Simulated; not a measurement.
Computed with an electronic-structure code on PBE0-D4/def2-TZVP structures; ΔE is electronic, products minus reactants. CCSD(T)/CBS is the MP2 limit (def2-TZVPP, def2-QZVPP) plus CCSD(T) − MP2 in def2-TZVPP, frozen cores. This one scheme is used for every species. DFT in def2-TZVPP. B3LYP here is the variant with VWN-RPA as its local correlation; programs differ in this.

Reaction (formal exchange of groups at a C–F bond): `FC1C=CCC1` + `C#N` → `N#CC1C=CCC1` + H–F

`FC1C=CCC1`:

```xyz
13

F     1.335   -1.657   -0.652
C     0.065   -1.065   -0.597
C    -0.389   -1.002    0.826
C    -0.330    0.240    1.295
C     0.131    1.223    0.264
C     0.131    0.397   -1.030
H    -0.567   -1.678   -1.245
H    -0.662   -1.883    1.392
H    -0.561    0.527    2.314
H     1.125    1.606    0.520
H    -0.527    2.094    0.198
H    -0.755    0.632   -1.623
H     1.004    0.566   -1.662
```

`C#N`:

Z-matrix (Å, degrees):
```
C
N 1 1.146
H 1 1.069 2 180.0
```

`N#CC1C=CCC1`:

Cartesian coordinates in Å:
```
N 2.414 1.555 1.225
C 1.782 0.694 0.799
C 0.967 -0.390 0.254
C -0.223 -0.670 1.145
C -1.351 -0.245 0.594
C -1.133 0.388 -0.746
C 0.305 -0.019 -1.095
H 1.624 -1.259 0.151
H -0.115 -1.113 2.127
H -2.324 -0.306 1.066
H -1.247 1.476 -0.672
H -1.850 0.050 -1.498
H 0.858 0.753 -1.630
H 0.292 -0.914 -1.719
```

H–F:

Cartesian coordinates in Å:
```
F 0.118 -0.419 -0.147
H -0.118 0.419 0.147
```

| level | ΔE (kJ/mol) |
| --- | --- |
| BLYP-D4 | -49.8 |
| B3LYP-D4 | -53.7 |
| B2PLYP | -54.4 |
| PBE-QIDH | -67.6 |
| PBE | -53.6 |
| revPBE | -51.7 |
| SCS-MP2/def2-QZVPP | -66.9 |
| HF/CBS(def2) | -45.6 |

(1) What does CCSD(T)/CBS give? (Estimate.)

(2) What do rigid-rotor, harmonic-oscillator terms from PBE0-D4/def2-TZVP frequencies (298.15 K, 1 bar) make of the CCSD(T)/CBS value? (An estimate is asked.)

Largest T1 diagnostic among the species: 0.014.

Results:

(1) Computed: -64.0 kJ/mol. The listed levels differ from it by 14.2, 10.3, 9.6, -3.6, 10.4, 12.3, -2.9, 18.4 kJ/mol.

(2) The program gave: ΔZPE = -1.0 kJ/mol, ΔH = -63.1 kJ/mol, ΔS = -7 J/(mol·K), ΔG = -60.9 kJ/mol.

From r2SCAN to r2SCAN0 (25 % exact exchange), in def2-TZVPP and without D4, ΔE moves by −5.6 kJ/mol. The D4 term adds −7.5 kJ/mol with B3LYP and −4.4 kJ/mol with PBE0; it sums over pairs of atoms, weighted by their polarisabilities, and B3LYP, whose exchange is more repulsive, gets the larger term. Leaving LDA and LC-ωPBE aside and taking each functional with its dispersion term where it has one, the values spread over 17.8 kJ/mol, from PBE-QIDH to BLYP-D4. LDA lies −6.9 kJ/mol from PBE without D4.

CCSD(T)/CBS has its own doubt, a few kJ/mol and more with outer-core shells, so smaller differences from it don't rank the levels.

Wall-clock times of runs on species here (2 to 14 atoms): BLYP-D4/def2-TZVPP single point (4 runs), 0.15 to 5 s each on 2 to 4 threads, plus one NVIDIA H100 GPU for one of the runs; B3LYP-D4/def2-TZVPP single point (4 runs), 0.25 to 12 s each on 2 to 4 threads, plus one NVIDIA H100 GPU for one of the runs; PBE0-D4/def2-TZVP relaxation (4 runs), 0.76 to 95 s each on 2 to 4 threads, plus one NVIDIA H100 GPU for one of the runs; PBE0-D4/def2-TZVP vibrational analysis (4 runs), 1.2 s to 7.9 min each on 2 to 4 threads, plus one NVIDIA H100 GPU for one of the runs. They ran on AMD EPYC 7571 or AMD EPYC 7R13 (where recorded). Some hosts and some GPUs were shared with other jobs. The program was a development build.
